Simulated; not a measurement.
One start relaxed at several levels (unnamed code in def2-TZVPD; correlated levels with the program's default frozen cores; r2SCANh unrestricted, CAM-B3LYP unrestricted, MP2 restricted, CCSD(T) restricted): [HS]−, multiplicity 1.

```xyz
2

S      0.0465    -0.0398    -0.6342
H     -0.0465     0.0398     0.6342
```
Charge -1, spin multiplicity 1.

MP2 started from a stationary point reached with r2SCANh/def2-TZVPD; CCSD(T) started from a stationary point reached with r2SCANh/def2-TZVPD. Bonds are judged by distance (1.2 times the sum of covalent radii, 1.32 for bridging hydrogen, 1.5 where pieces are held stiffly; atoms across a flat four-ring of two O, N, S or halogen bridges, and doubly bridged s-block atoms, are not joined).

```json
[
 {"level": "r2SCANh", "first stationary point": "minimum", "lowering from it (kcal/mol)": "0.0", "final structure": "same bonds", "point group": "C∞v", "S–H bonds (Å)": "1.344", "lowest mode (cm⁻¹)": "2683", "rough cost (core-s, shared machine)": "10"},
 {"level": "CAM-B3LYP", "first stationary point": "minimum", "lowering from it (kcal/mol)": "0.0", "final structure": "same bonds", "point group": "C∞v", "S–H bonds (Å)": "1.343", "lowest mode (cm⁻¹)": "2675", "rough cost (core-s, shared machine)": "10"},
 {"level": "MP2", "first stationary point": "minimum", "lowering from it (kcal/mol)": "0.0", "final structure": "same bonds", "point group": "C∞v", "S–H bonds (Å)": "1.343", "lowest mode (cm⁻¹)": "2712", "rough cost (core-s, shared machine)": "7 (from a pre-relaxed start)"},
 {"level": "CCSD(T)", "first stationary point": "minimum", "lowering from it (kcal/mol)": "0.0", "final structure": "same bonds", "point group": "C∞v", "S–H bonds (Å)": "1.350", "lowest mode (cm⁻¹)": "2631", "rough cost (core-s, shared machine)": "30 (from a pre-relaxed start)"}
]
```

No other multiplicity that converged ends lower.
r2SCANh, CAM-B3LYP: At the end point <S²> = 0.00.
